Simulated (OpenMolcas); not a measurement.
# doublet H2S+: a chain of runs

Aim: a single-point energy (ROHF/3-21G), then the energy (CASSCF(3,3)/3-21G), then a single-point energy (CASPT2(3,3)/3-21G), then the energy (SC-NEVPT2(3,3)/3-21G), then the energy (MRCI(3,3)/3-21G) of doublet H2S+. 

The results are computed with OpenMolcas 26.06.

1 further run of the same task is left out (set aside as unsound or not needed).

## (1) The system as given

H2S+: 3 atoms, total charge +1, spin state doublet. SMILES of the parent species: `S`. The coordinates come from a PBE0-D4/def2-TZVP relaxation. That shape belongs to the parent species and isn't relaxed for this state.

Bond lengths: S1–H2 1.341 Å, S1–H3 1.341 Å. Angles: H2–S1–H3 92.3°.

## (2) A single-point energy at ROHF/3-21G (run 1)

step1.input reads:

```
&GATEWAY
 BasLib=$CurrDir
 BasisSet
 S.3-21G....
 S1 0.495500 -0.280600 0.243900 angstrom
 End of Basis
 BasisSet
 H.3-21G....
 H2 0.097900 0.997700 0.162400 angstrom
 H3 -0.593400 -0.717100 -0.406300 angstrom
 End of Basis

&SEWARD

&SCF
 UHF
 Charge=1
 Spin=2
 Scramble=0.25
 PrOrbitals=1 1

&RASSCF
 FileOrb=$Project.UnaOrb
 Spin=2
 Nactel=1 0 0
 Inactive=8
 Ras2=1
 OutOrbitals=Canonical
 OrbListing=Nothing
```

The basis set 3-21G is read from a file made from the Basis Set Exchange's data (not shown).

Command:

```bash
$ export MOLCAS_MEM=1860
$ pymolcas step1.input > step1.log
```

Standard output, shortened:

```text
--- Start Module: gateway ---
[...]
--- Stop Module: gateway /rc=_RC_ALL_IS_WELL_ ---
[...]
      Basis functions           17
[...]
--- Start Module: scf ---
[...]
       Convergence after  15 Iterations
[...]
::    Total SCF energy                               -396.3497457127
[...]
      Total spin, S                                     0.5035037275
[...]
--- Stop Module: scf /rc=_RC_ALL_IS_WELL_ ---
--- Start Module: rasscf ---
[...]
      Number of active orbitals                  1
[...]
      Spin quantum number                      0.5
[...]
      Active orbitals                            1
[...]
      Number of CSFs                             1
[...]
      Number of root(s) required                 1
[...]
      Convergence after  6 iterations
[...]
      printout of CI-coefficients larger than  0.05 for root  1
      energy=    -396.348118
      conf/sym  1     Coeff  Weight
             1  u   1.00000 1.00000
      Natural orbitals and occupation numbers for root  1
      sym 1:   1.000000
      ************************************************************************************************************************
      *                                                    Final results                                                     *
[...]
::    RASSCF root number  1 Total energy:   -396.34811827
[...]
      Total electronic charge=   17.000000
      Total            charge=    1.000000
[...]
      Dipole Moment (debye):
      Origin of the operator (angstrom)=    0.4514   -0.2556    0.2222
                   X= -1.9720E+00               Y=  1.1168E+00               Z= -9.7087E-01           Total=  2.4654E+00
      Center of Charge (angstrom)
[...]
--- Stop Module: rasscf /rc=_RC_ALL_IS_WELL_ ---
[...]
```

It took 2.3 s on 1 thread of Arm Neoverse V1, shared host; peak memory 0.37 GiB.

## (3) A single-point energy at CASSCF(3,3)/3-21G (run 2)

step2.inp reads:

```
* H2S CASSCF

&GATEWAY
 BasLib=$CurrDir
 BasisSet
 S.3-21G....
 S1 0.495500 -0.280600 0.243900 angstrom
 End of Basis
 BasisSet
 H.3-21G....
 H2 0.097900 0.997700 0.162400 angstrom
 H3 -0.593400 -0.717100 -0.406300 angstrom
 End of Basis

&SEWARD

&RASSCF
 FileOrb=$CurrDir/step1.RasOrb
 Spin=2
 Nactel=3 0 0
 Inactive=7
 Ras2=3
 OrbListing=Nothing
```

The basis set 3-21G is read from a file made from the Basis Set Exchange's data (not shown).

Command:

```bash
$ export MOLCAS_MEM=1860
$ pymolcas step2.inp > step2.log
```

Standard output, shortened:

```text
--- Start Module: gateway ---
[...]
--- Stop Module: gateway /rc=_RC_ALL_IS_WELL_ ---
--- Start Module: seward ---
[...]
      Basis functions           17
--- Stop Module: seward /rc=_RC_ALL_IS_WELL_ ---
--- Start Module: rasscf ---
[...]
      Number of active orbitals                  3
[...]
      Spin quantum number                      0.5
[...]
      Active orbitals                            3
[...]
      Number of CSFs                             8
[...]
      Number of root(s) required                 1
[...]
      Convergence after 39 iterations
[...]
      printout of CI-coefficients larger than  0.05 for root  1
      energy=    -396.367570
      conf/sym  111     Coeff  Weight
             1  2u0   0.99238 0.98481
             8  0u2   0.11678 0.01364
      Natural orbitals and occupation numbers for root  1
      sym 1:   1.971178   1.000000   0.028822
      ************************************************************************************************************************
      *                                                    Final results                                                     *
[...]
::    RASSCF root number  1 Total energy:   -396.36756959
[...]
      Total electronic charge=   17.000000
      Total            charge=    1.000000
[...]
      Dipole Moment (debye):
      Origin of the operator (angstrom)=    0.4514   -0.2556    0.2222
                   X= -1.8788E+00               Y=  1.1620E+00               Z= -9.1420E-01           Total=  2.3908E+00
      Center of Charge (angstrom)
[...]
--- Stop Module: rasscf /rc=_RC_ALL_IS_WELL_ ---
[...]
```

Run time: 2.4 s. Hardware: 1 thread of Arm Neoverse V1, shared host; peak memory 0.37 GiB.

## (4) The energy at CASPT2(3,3)/3-21G (run 3)

step3.inp reads:

```
* H2S CASPT2
&gateway
baslib
$CurrDir
basisset
S.3-21G....
S1 0.495500 -0.280600 0.243900 angstrom
End of Basis
basisset
H.3-21G....
H2 0.097900 0.997700 0.162400 angstrom
H3 -0.593400 -0.717100 -0.406300 angstrom
End of Basis
&seward
&rasscf
fileorb
$CurrDir/step2.RasOrb
spin
2
nactel
3 0 0
inactive
7
ras2
3
orblisting
Nothing
&caspt2
imaginary
0.1
frozen
5
```

The basis set 3-21G is read from a file made from the Basis Set Exchange's data (not shown).

Command:

```bash
$ export MOLCAS_MEM=1860
$ pymolcas step3.inp > step3.log
```

Standard output, shortened:

```text
--- Start Module: gateway ---
[...]
--- Stop Module: gateway /rc=_RC_ALL_IS_WELL_ ---
[...]
      Basis functions           17
[...]
--- Start Module: rasscf ---
[...]
      Number of active orbitals                  3
[...]
      Spin quantum number                      0.5
[...]
      Active orbitals                            3
[...]
      Number of CSFs                             8
[...]
      Number of root(s) required                 1
[...]
      Convergence after  4 iterations
[...]
      printout of CI-coefficients larger than  0.05 for root  1
      energy=    -396.367570
      conf/sym  111     Coeff  Weight
             1  2u0   0.99238 0.98481
             8  0u2   0.11678 0.01364
      Natural orbitals and occupation numbers for root  1
      sym 1:   1.971177   1.000000   0.028823
      ************************************************************************************************************************
      *                                                    Final results                                                     *
[...]
::    RASSCF root number  1 Total energy:   -396.36756959
[...]
      Total electronic charge=   17.000000
      Total            charge=    1.000000
[...]
      Dipole Moment (debye):
      Origin of the operator (angstrom)=    0.4514   -0.2556    0.2222
                   X= -1.8788E+00               Y=  1.1620E+00               Z= -9.1419E-01           Total=  2.3908E+00
      Center of Charge (angstrom)
[...]
--- Stop Module: rasscf /rc=_RC_ALL_IS_WELL_ ---
--- Start Module: caspt2 ---
[...]
 ###    WARNING: User changed nr of frozen orbitals.                         ###
 ###############################################################################
[...]
      E2 (Variational):          -0.0375248787
      Total energy:            -396.4050944649
[...]
      Reference weight:           0.98401
[...]
::    CASPT2 Root  1     Total energy:   -396.40509446
[...]
--- Stop Module: caspt2 /rc=_RC_ALL_IS_WELL_ ---
[...]
```

Wall time 1.8 s (1 thread of Arm Neoverse V1, shared host); peak memory 0.37 GiB.

## (5) The energy at SC-NEVPT2(3,3)/3-21G (run 4)

step4.inp reads:

```
>>> EXPORT MOLCAS_PRINT=2

&GATEWAY
 BasLib=$CurrDir
 BasisSet
 S.3-21G....
 S1 0.495500 -0.280600 0.243900 angstrom
 End of Basis
 BasisSet
 H.3-21G....
 H2 0.097900 0.997700 0.162400 angstrom
 H3 -0.593400 -0.717100 -0.406300 angstrom
 End of Basis

&SEWARD

&RASSCF
 FileOrb=$CurrDir/step2.RasOrb
 Spin=2
 Nactel=3 0 0
 Inactive=7
 Ras2=3
 OrbListing=Nothing

&CASPT2
 SC-NEVPT2
 Frozen=5
```

The basis set 3-21G is read from a file made from the Basis Set Exchange's data (not shown).

Command:

```bash
$ export MOLCAS_MEM=1860
$ pymolcas step4.inp > step4.log
```

Standard output, shortened:

```text
--- Start Module: gateway ---
[...]
--- Stop Module: gateway /rc=_RC_ALL_IS_WELL_ ---
[...]
      Basis functions           17
[...]
--- Start Module: rasscf ---
[...]
      Number of active orbitals                  3
[...]
      Spin quantum number                      0.5
[...]
      Active orbitals                            3
[...]
      Number of CSFs                             8
[...]
      Number of root(s) required                 1
[...]
      Convergence after  4 iterations
[...]
      printout of CI-coefficients larger than  0.05 for root  1
      energy=    -396.367570
      conf/sym  111     Coeff  Weight
             1  2u0   0.99238 0.98481
             8  0u2   0.11678 0.01364
      Natural orbitals and occupation numbers for root  1
      sym 1:   1.971177   1.000000   0.028823
      ************************************************************************************************************************
      *                                                    Final results                                                     *
[...]
::    RASSCF root number  1 Total energy:   -396.36756959
[...]
      Total electronic charge=   17.000000
      Total            charge=    1.000000
[...]
      Dipole Moment (debye):
      Origin of the operator (angstrom)=    0.4514   -0.2556    0.2222
                   X= -1.8788E+00               Y=  1.1620E+00               Z= -9.1419E-01           Total=  2.3908E+00
      Center of Charge (angstrom)
[...]
--- Stop Module: rasscf /rc=_RC_ALL_IS_WELL_ ---
--- Start Module: caspt2 ---
[...]
 ###    WARNING: User changed nr of frozen orbitals.                         ###
 ###############################################################################
[...]
      E2 (Variational):          -0.0373873535
[...]
      E2 (Variational):          -0.0372285378
      Total energy:            -396.4047981240
[...]
      Reference weight:           0.98416
[...]
::    SC-NEVPT2 Root  1     Total energy:   -396.40479812
[...]
--- Stop Module: caspt2 /rc=_RC_ALL_IS_WELL_ ---
[...]
```

It took 1.8 s on 1 thread of Arm Neoverse V1, shared host; peak memory 0.37 GiB.

## (6) The energy at MRCI(3,3)/3-21G (run 5)

step5.input reads:

```
&GATEWAY
  BasLib=$CurrDir
  BasisSet
  S.3-21G....
  S1 0.495500 -0.280600 0.243900 angstrom
  End of Basis
  BasisSet
  H.3-21G....
  H2 0.097900 0.997700 0.162400 angstrom
  H3 -0.593400 -0.717100 -0.406300 angstrom
  End of Basis

&SEWARD

&RASSCF
  FileOrb=$CurrDir/step2.RasOrb
  Spin=2
  Nactel=3 0 0
  Inactive=7
  Ras2=3
  OrbListing=Nothing

&MOTRA
  LumOrb
  Frozen=5

&GUGA
  Electrons=7
  Spin=2
  Inactive=2
  Active=3
  CIAll=1

&MRCI
  SDCI
```

The basis set 3-21G is read from a file made from the Basis Set Exchange's data (not shown).

Command:

```bash
$ export MOLCAS_MEM=1860
$ pymolcas step5.input > step5.log
```

Standard output, shortened:

```text
--- Start Module: gateway ---
[...]
--- Stop Module: gateway /rc=_RC_ALL_IS_WELL_ ---
[...]
      Basis functions           17
[...]
      Number of active orbitals                  3
[...]
      Spin quantum number                      0.5
[...]
      Active orbitals                            3
[...]
      Number of CSFs                             8
[...]
      Number of root(s) required                 1
[...]
      Convergence after  4 iterations
[...]
      printout of CI-coefficients larger than  0.05 for root  1
      energy=    -396.367570
      conf/sym  111     Coeff  Weight
             1  2u0   0.99238 0.98481
             8  0u2   0.11678 0.01364
      Natural orbitals and occupation numbers for root  1
      sym 1:   1.971177   1.000000   0.028823
      ************************************************************************************************************************
      *                                                    Final results                                                     *
[...]
::    RASSCF root number  1 Total energy:   -396.36756959
[...]
      Dipole Moment (debye):
      Origin of the operator (angstrom)=    0.4514   -0.2556    0.2222
                   X= -1.8788E+00               Y=  1.1620E+00               Z= -9.1419E-01           Total=  2.3908E+00
      Center of Charge (angstrom)
[...]
      *** WARNING: Default frozen orbitals is overwritten by user input.
      *** Default values:   5
[...]
--- Start Module: guga ---
[...]
--- Stop Module: guga /rc=_RC_ALL_IS_WELL_ ---
--- Start Module: mrci ---
[...]
       (But an ACPF correction will be computed)
       USE THE DEFAULT ACPF G-VALUE GFAC=  0.28571428571428570
[...]
                      CI ENERGY:  -396.41535645
[...]
                ACPF CORRECTION:    -0.00098359
[...]
      Total electronic charge=   17.000000
      Total            charge=    1.000000
[...]
     ACPF CORRECTION:     -0.00098359
[...]
  CI State   1     Total energy:   -396.41535645     QDav:     -0.00138846     QACPF:     -0.00098359
[...]
--- Stop Module: mrci /rc=_RC_ALL_IS_WELL_ ---
[...]
```

Run time: 1.9 s. Hardware: 1 thread of Arm Neoverse V1, shared host; peak memory 0.37 GiB.

## (7) What came out

```
                       quantity                                                                value
run 1, ROHF/3-21G: total energy                                                        -396.34812 Eh
       run 2, CASSCF(3,3)/3-21G  no result (a known fault or a wrong state: its values are left out)
       run 3, CASPT2(3,3)/3-21G  no result (a known fault or a wrong state: its values are left out)
    run 4, SC-NEVPT2(3,3)/3-21G  no result (a known fault or a wrong state: its values are left out)
         run 5, MRCI(3,3)/3-21G  no result (a known fault or a wrong state: its values are left out)
```

Mulliken charges (run 1, ROHF/3-21G) run from +0.21 on H2 to +0.57 on S1. 4 of the 5 runs ended normally but are set aside, since settings or state are in doubt.
